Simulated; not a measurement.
Spectroscopic constants of SiH, multiplicity 2 (the spin of the measured ground state).

```
level                 bond energy D_e (eV)
--------------------  --------------------
SVWN5/def2-TZVPP                     3.490
PBE/def2-TZVPP                       3.121
r2SCAN/def2-TZVPP                    3.130
B97M-V/def2-TZVPP                    3.317
B3LYP/def2-TZVPP                     3.250
PBE0/def2-TZVPP                      3.097
BHLYP/def2-TZVPP                     3.197
CAM-B3LYP/def2-TZVPP                 3.237
wB97X-V/def2-TZVPP                   3.249
wB97M-V/def2-TZVPP                   3.237
B2PLYP/def2-TZVPP                    3.171
CCSD/def2-TZVPP                      3.102
CCSD/def2-QZVPP                      3.154
CCSD(T)/def2-TZVPP                   3.117
CCSD(T)/def2-QZVPP                   3.169
```

The rows run from 3.097 (PBE0/def2-TZVPP) to 3.490 eV (SVWN5/def2-TZVPP). From def2-TZVPP to def2-QZVPP CCSD(T) changes by 0.052. The 11 functionals in def2-TZVPP without D3 or D4 span 0.393, from PBE0 to SVWN5.

D_e counts from the fitted minimum to each atom's lowest state at the same level, without counterpoise.

Correlated levels freeze the cores.

Programs: an electronic-structure code.
